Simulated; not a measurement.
# Molecular dynamics of C2H4F2S

Input:

```yaml
crystal:
  periodic: [false, false, false]
  atoms:
    - { symbol: C, position_ang: [-0.51563, -0.816229, -0.271301] }
    - { symbol: C, position_ang: [0.567035, 0.22002, -0.146178] }
    - { symbol: F, position_ang: [1.511152, -0.203877, 0.812915] }
    - { symbol: F, position_ang: [1.244901, 0.349082, -1.371625] }
    - { symbol: S, position_ang: [-0.002441, 1.977637, 0.292509] }
    - { symbol: H, position_ang: [-1.050015, -0.928616, 0.67446] }
    - { symbol: H, position_ang: [-0.058584, -1.774148, -0.537016] }
    - { symbol: H, position_ang: [-1.223356, -0.525143, -1.048906] }
    - { symbol: H, position_ang: [-0.384562, 1.654874, 1.578041] }
basis:
  gaussian: { orbitals: "6-31G" }
hamiltonian:
  xc: b3lyp
md:
  timestep: 0.5
  n_steps: 150
  ensemble: nve
  temperature: 1000.0
  initial_velocities: maxwell_boltzmann
  seed: 572789
  masses: [{ species: H, mass: 2.014 }]
scf:
  lower_state_search: "off"
```

Launched with:

```bash
$ dft run input.yaml --threads 1 --pin off --max-ram 2048MiB --backend cpu --events-out ev --progress --plain --runs-dir out
```

It starts from a relaxed structure.

Output, in part (one step line in 2, the closing report, with atoms numbered from 0):

```
md step     0: t =     0.00 fs  T =  1000.0 K  F+E_penalty+E_count = -18405.58779957 eV  E_kin = 0.904820 eV  conserved = -18404.68297957 eV  (13 SCF iters)
md step     2: t =     1.00 fs  T =   962.1 K  F+E_penalty+E_count = -18405.55324621 eV  E_kin = 0.870531 eV  conserved = -18404.68271498 eV  (19 SCF iters)
md step     4: t =     2.00 fs  T =   865.9 K  F+E_penalty+E_count = -18405.46555684 eV  E_kin = 0.783449 eV  conserved = -18404.68210817 eV  (19 SCF iters)
md step     6: t =     3.00 fs  T =   750.1 K  F+E_penalty+E_count = -18405.36032406 eV  E_kin = 0.678726 eV  conserved = -18404.68159814 eV  (19 SCF iters)
md step     8: t =     4.00 fs  T =   647.9 K  F+E_penalty+E_count = -18405.26772189 eV  E_kin = 0.586202 eV  conserved = -18404.68151948 eV  (18 SCF iters)
md step    10: t =     5.00 fs  T =   565.9 K  F+E_penalty+E_count = -18405.19372622 eV  E_kin = 0.512026 eV  conserved = -18404.68170047 eV  (18 SCF iters)
md step    12: t =     6.00 fs  T =   493.9 K  F+E_penalty+E_count = -18405.12867134 eV  E_kin = 0.446894 eV  conserved = -18404.68177769 eV  (19 SCF iters)
md step    14: t =     7.00 fs  T =   426.4 K  F+E_penalty+E_count = -18405.06749125 eV  E_kin = 0.385847 eV  conserved = -18404.68164404 eV  (19 SCF iters)
md step    16: t =     8.00 fs  T =   371.1 K  F+E_penalty+E_count = -18405.01716305 eV  E_kin = 0.335738 eV  conserved = -18404.68142522 eV  (19 SCF iters)
md step    18: t =     9.00 fs  T =   341.5 K  F+E_penalty+E_count = -18404.99030173 eV  E_kin = 0.309029 eV  conserved = -18404.68127309 eV  (19 SCF iters)
md step    20: t =    10.00 fs  T =   347.9 K  F+E_penalty+E_count = -18404.99605311 eV  E_kin = 0.314784 eV  conserved = -18404.68126879 eV  (19 SCF iters)
md step    22: t =    11.00 fs  T =   390.4 K  F+E_penalty+E_count = -18405.03464262 eV  E_kin = 0.353214 eV  conserved = -18404.68142867 eV  (18 SCF iters)
md step    24: t =    12.00 fs  T =   457.9 K  F+E_penalty+E_count = -18405.09605686 eV  E_kin = 0.414334 eV  conserved = -18404.68172334 eV  (18 SCF iters)
md step    26: t =    13.00 fs  T =   530.3 K  F+E_penalty+E_count = -18405.16191192 eV  E_kin = 0.479834 eV  conserved = -18404.68207832 eV  (19 SCF iters)
md step    28: t =    14.00 fs  T =   583.5 K  F+E_penalty+E_count = -18405.21036748 eV  E_kin = 0.528002 eV  conserved = -18404.68236573 eV  (19 SCF iters)
md step    30: t =    15.00 fs  T =   598.6 K  F+E_penalty+E_count = -18405.22410115 eV  E_kin = 0.541660 eV  conserved = -18404.68244148 eV  (20 SCF iters)
md step    32: t =    16.00 fs  T =   570.8 K  F+E_penalty+E_count = -18405.19872234 eV  E_kin = 0.516463 eV  conserved = -18404.68225945 eV  (20 SCF iters)
md step    34: t =    17.00 fs  T =   511.7 K  F+E_penalty+E_count = -18405.14498938 eV  E_kin = 0.463023 eV  conserved = -18404.68196597 eV  (20 SCF iters)
md step    36: t =    18.00 fs  T =   440.5 K  F+E_penalty+E_count = -18405.08037063 eV  E_kin = 0.398599 eV  conserved = -18404.68177161 eV  (21 SCF iters)
md step    38: t =    19.00 fs  T =   370.9 K  F+E_penalty+E_count = -18405.01731044 eV  E_kin = 0.335601 eV  conserved = -18404.68170907 eV  (20 SCF iters)
md step    40: t =    20.00 fs  T =   308.6 K  F+E_penalty+E_count = -18404.96091548 eV  E_kin = 0.279266 eV  conserved = -18404.68164932 eV  (21 SCF iters)
md step    42: t =    21.00 fs  T =   258.7 K  F+E_penalty+E_count = -18404.91559802 eV  E_kin = 0.234078 eV  conserved = -18404.68152015 eV  (21 SCF iters)
md step    44: t =    22.00 fs  T =   229.7 K  F+E_penalty+E_count = -18404.88924155 eV  E_kin = 0.207862 eV  conserved = -18404.68137999 eV  (20 SCF iters)
md step    46: t =    23.00 fs  T =   230.9 K  F+E_penalty+E_count = -18404.89020721 eV  E_kin = 0.208883 eV  conserved = -18404.68132394 eV  (20 SCF iters)
md step    48: t =    24.00 fs  T =   265.8 K  F+E_penalty+E_count = -18404.92186914 eV  E_kin = 0.240472 eV  conserved = -18404.68139716 eV  (20 SCF iters)
md step    50: t =    25.00 fs  T =   329.4 K  F+E_penalty+E_count = -18404.97965940 eV  E_kin = 0.298073 eV  conserved = -18404.68158677 eV  (20 SCF iters)
md step    52: t =    26.00 fs  T =   408.7 K  F+E_penalty+E_count = -18405.05165640 eV  E_kin = 0.369812 eV  conserved = -18404.68184430 eV  (20 SCF iters)
md step    54: t =    27.00 fs  T =   485.7 K  F+E_penalty+E_count = -18405.12160439 eV  E_kin = 0.439504 eV  conserved = -18404.68210076 eV  (19 SCF iters)
md step    56: t =    28.00 fs  T =   542.8 K  F+E_penalty+E_count = -18405.17344475 eV  E_kin = 0.491176 eV  conserved = -18404.68226850 eV  (19 SCF iters)
md step    58: t =    29.00 fs  T =   568.7 K  F+E_penalty+E_count = -18405.19687321 eV  E_kin = 0.514607 eV  conserved = -18404.68226604 eV  (19 SCF iters)
md step    60: t =    30.00 fs  T =   563.7 K  F+E_penalty+E_count = -18405.19214420 eV  E_kin = 0.510058 eV  conserved = -18404.68208582 eV  (19 SCF iters)
md step    62: t =    31.00 fs  T =   539.6 K  F+E_penalty+E_count = -18405.17008322 eV  E_kin = 0.488234 eV  conserved = -18404.68184940 eV  (19 SCF iters)
md step    64: t =    32.00 fs  T =   511.8 K  F+E_penalty+E_count = -18405.14476490 eV  E_kin = 0.463044 eV  conserved = -18404.68172073 eV  (19 SCF iters)
md step    66: t =    33.00 fs  T =   488.9 K  F+E_penalty+E_count = -18405.12412092 eV  E_kin = 0.442390 eV  conserved = -18404.68173061 eV  (19 SCF iters)
md step    68: t =    34.00 fs  T =   471.3 K  F+E_penalty+E_count = -18405.10820802 eV  E_kin = 0.426457 eV  conserved = -18404.68175108 eV  (19 SCF iters)
md step    70: t =    35.00 fs  T =   458.1 K  F+E_penalty+E_count = -18405.09621090 eV  E_kin = 0.414536 eV  conserved = -18404.68167482 eV  (19 SCF iters)
md step    72: t =    36.00 fs  T =   454.3 K  F+E_penalty+E_count = -18405.09261076 eV  E_kin = 0.411076 eV  conserved = -18404.68153500 eV  (19 SCF iters)
md step    74: t =    37.00 fs  T =   468.6 K  F+E_penalty+E_count = -18405.10547706 eV  E_kin = 0.424027 eV  conserved = -18404.68145022 eV  (19 SCF iters)
md step    76: t =    38.00 fs  T =   506.4 K  F+E_penalty+E_count = -18405.13973882 eV  E_kin = 0.458242 eV  conserved = -18404.68149666 eV  (19 SCF iters)
md step    78: t =    39.00 fs  T =   564.8 K  F+E_penalty+E_count = -18405.19265326 eV  E_kin = 0.510999 eV  conserved = -18404.68165399 eV  (19 SCF iters)
md step    80: t =    40.00 fs  T =   633.1 K  F+E_penalty+E_count = -18405.25471315 eV  E_kin = 0.572858 eV  conserved = -18404.68185551 eV  (19 SCF iters)
md step    82: t =    41.00 fs  T =   697.9 K  F+E_penalty+E_count = -18405.31355731 eV  E_kin = 0.631512 eV  conserved = -18404.68204555 eV  (18 SCF iters)
md step    84: t =    42.00 fs  T =   746.4 K  F+E_penalty+E_count = -18405.35757457 eV  E_kin = 0.675390 eV  conserved = -18404.68218438 eV  (18 SCF iters)
md step    86: t =    43.00 fs  T =   769.5 K  F+E_penalty+E_count = -18405.37850515 eV  E_kin = 0.696267 eV  conserved = -18404.68223822 eV  (18 SCF iters)
md step    88: t =    44.00 fs  T =   764.0 K  F+E_penalty+E_count = -18405.37344547 eV  E_kin = 0.691251 eV  conserved = -18404.68219407 eV  (18 SCF iters)
md step    90: t =    45.00 fs  T =   733.0 K  F+E_penalty+E_count = -18405.34535829 eV  E_kin = 0.663269 eV  conserved = -18404.68208881 eV  (18 SCF iters)
md step    92: t =    46.00 fs  T =   683.9 K  F+E_penalty+E_count = -18405.30078507 eV  E_kin = 0.618799 eV  conserved = -18404.68198599 eV  (18 SCF iters)
md step    94: t =    47.00 fs  T =   623.7 K  F+E_penalty+E_count = -18405.24624111 eV  E_kin = 0.564334 eV  conserved = -18404.68190674 eV  (18 SCF iters)
md step    96: t =    48.00 fs  T =   558.5 K  F+E_penalty+E_count = -18405.18714769 eV  E_kin = 0.505342 eV  conserved = -18404.68180563 eV  (18 SCF iters)
md step    98: t =    49.00 fs  T =   495.8 K  F+E_penalty+E_count = -18405.13025697 eV  E_kin = 0.448609 eV  conserved = -18404.68164845 eV  (19 SCF iters)
md step   100: t =    50.00 fs  T =   446.3 K  F+E_penalty+E_count = -18405.08534760 eV  E_kin = 0.403860 eV  conserved = -18404.68148749 eV  (19 SCF iters)
md step   102: t =    51.00 fs  T =   420.6 K  F+E_penalty+E_count = -18405.06199926 eV  E_kin = 0.380562 eV  conserved = -18404.68143705 eV  (19 SCF iters)
md step   104: t =    52.00 fs  T =   421.6 K  F+E_penalty+E_count = -18405.06298804 eV  E_kin = 0.381432 eV  conserved = -18404.68155623 eV  (20 SCF iters)
md step   106: t =    53.00 fs  T =   441.1 K  F+E_penalty+E_count = -18405.08088870 eV  E_kin = 0.399116 eV  conserved = -18404.68177226 eV  (20 SCF iters)
md step   108: t =    54.00 fs  T =   464.5 K  F+E_penalty+E_count = -18405.10222409 eV  E_kin = 0.420277 eV  conserved = -18404.68194672 eV  (20 SCF iters)
md step   110: t =    55.00 fs  T =   479.3 K  F+E_penalty+E_count = -18405.11563908 eV  E_kin = 0.433643 eV  conserved = -18404.68199617 eV  (20 SCF iters)
md step   112: t =    56.00 fs  T =   481.0 K  F+E_penalty+E_count = -18405.11717976 eV  E_kin = 0.435250 eV  conserved = -18404.68192930 eV  (20 SCF iters)
md step   114: t =    57.00 fs  T =   473.4 K  F+E_penalty+E_count = -18405.11013082 eV  E_kin = 0.428326 eV  conserved = -18404.68180501 eV  (20 SCF iters)
md step   116: t =    58.00 fs  T =   464.1 K  F+E_penalty+E_count = -18405.10161082 eV  E_kin = 0.419923 eV  conserved = -18404.68168758 eV  (20 SCF iters)
md step   118: t =    59.00 fs  T =   460.6 K  F+E_penalty+E_count = -18405.09843502 eV  E_kin = 0.416797 eV  conserved = -18404.68163822 eV  (20 SCF iters)
md step   120: t =    60.00 fs  T =   465.8 K  F+E_penalty+E_count = -18405.10318833 eV  E_kin = 0.421486 eV  conserved = -18404.68170274 eV  (20 SCF iters)
md step   122: t =    61.00 fs  T =   474.9 K  F+E_penalty+E_count = -18405.11156917 eV  E_kin = 0.429698 eV  conserved = -18404.68187164 eV  (20 SCF iters)
md step   124: t =    62.00 fs  T =   476.6 K  F+E_penalty+E_count = -18405.11329946 eV  E_kin = 0.431250 eV  conserved = -18404.68204901 eV  (20 SCF iters)
md step   126: t =    63.00 fs  T =   459.6 K  F+E_penalty+E_count = -18405.09796597 eV  E_kin = 0.415868 eV  conserved = -18404.68209798 eV  (20 SCF iters)
md step   128: t =    64.00 fs  T =   421.3 K  F+E_penalty+E_count = -18405.06315847 eV  E_kin = 0.381216 eV  conserved = -18404.68194200 eV  (21 SCF iters)
md step   130: t =    65.00 fs  T =   372.3 K  F+E_penalty+E_count = -18405.01857611 eV  E_kin = 0.336908 eV  conserved = -18404.68166843 eV  (21 SCF iters)
md step   132: t =    66.00 fs  T =   330.4 K  F+E_penalty+E_count = -18404.98047432 eV  E_kin = 0.298976 eV  conserved = -18404.68149858 eV  (21 SCF iters)
md step   134: t =    67.00 fs  T =   306.5 K  F+E_penalty+E_count = -18404.95886552 eV  E_kin = 0.277296 eV  conserved = -18404.68156911 eV  (21 SCF iters)
md step   136: t =    68.00 fs  T =   296.3 K  F+E_penalty+E_count = -18404.94985427 eV  E_kin = 0.268085 eV  conserved = -18404.68176950 eV  (21 SCF iters)
md step   138: t =    69.00 fs  T =   287.2 K  F+E_penalty+E_count = -18404.94177943 eV  E_kin = 0.259894 eV  conserved = -18404.68188494 eV  (21 SCF iters)
md step   140: t =    70.00 fs  T =   271.5 K  F+E_penalty+E_count = -18404.92751803 eV  E_kin = 0.245691 eV  conserved = -18404.68182736 eV  (21 SCF iters)
md step   142: t =    71.00 fs  T =   252.5 K  F+E_penalty+E_count = -18404.91016644 eV  E_kin = 0.228506 eV  conserved = -18404.68166043 eV  (20 SCF iters)
md step   144: t =    72.00 fs  T =   241.2 K  F+E_penalty+E_count = -18404.89970535 eV  E_kin = 0.218207 eV  conserved = -18404.68149832 eV  (21 SCF iters)
md step   146: t =    73.00 fs  T =   248.3 K  F+E_penalty+E_count = -18404.90609932 eV  E_kin = 0.224668 eV  conserved = -18404.68143163 eV  (21 SCF iters)
md step   148: t =    74.00 fs  T =   278.5 K  F+E_penalty+E_count = -18404.93350263 eV  E_kin = 0.252000 eV  conserved = -18404.68150292 eV  (21 SCF iters)
md step   150: t =    75.00 fs  T =   326.9 K  F+E_penalty+E_count = -18404.97752326 eV  E_kin = 0.295830 eV  conserved = -18404.68169362 eV  (21 SCF iters)
Total energy: -18404.97771014 eV, -676.3704555057 hartree
Atom 0 at    -0.505869    -0.837646    -0.229614 Å, force    -0.971293    -1.294658    -1.976083 eV/Å
Atom 1 at     0.579592     0.188300    -0.153056 Å, force     1.618552     0.115765     0.007074 eV/Å
Atom 2 at     1.573157    -0.295073     0.812630 Å, force    -1.215470     0.985473    -1.116604 eV/Å
Atom 3 at     1.314620     0.258557    -1.440328 Å, force    -1.395447     0.270919     2.096055 eV/Å
Atom 4 at    -0.041496     2.117419     0.338978 Å, force     0.750865    -1.773048    -0.596523 eV/Å
Atom 5 at    -0.951184    -1.173384     0.693815 Å, force     0.409756     0.218918     0.825048 eV/Å
Atom 6 at    -0.180977    -1.776924    -0.783734 Å, force     0.284797     1.078342     0.792153 eV/Å
Atom 7 at    -1.376477    -0.530430    -0.832705 Å, force     0.405332     0.525368     0.018614 eV/Å
Atom 8 at    -0.961852     1.713669     1.292667 Å, force     0.112909    -0.127079    -0.049733 eV/Å
Dipole moment:    -0.689861    -0.314876     0.171734 e Å
```

All steps were run. The conserved energy stayed within 0.19 meV per atom of its start (net change 0.14 meV per atom), so the integration is sound. The temperature averaged 0.47 of the 1000 K drawn at the start: a run that starts near a minimum puts about half its kinetic energy into the potential. A run of 0.075 ps of so small a system gives no equilibrium averages. Limits of this set-up: no polarisation functions.

The same pairs are bonded in the first frame and the last. Pairs count as bonded within 1.25 times the sum of covalent radii (0.12 Å more for H–H).

Last frame:

```xyz
9
Properties=species:S:1:pos:R:3
C -0.506 -0.838 -0.230
C 0.580 0.188 -0.153
F 1.573 -0.295 0.813
F 1.315 0.259 -1.440
S -0.042 2.117 0.339
H -0.951 -1.173 0.694
H -0.181 -1.777 -0.784
H -1.377 -0.530 -0.833
H -0.962 1.714 1.293
```

Run time: 2.8 min on 1 CPU thread of a shared host.
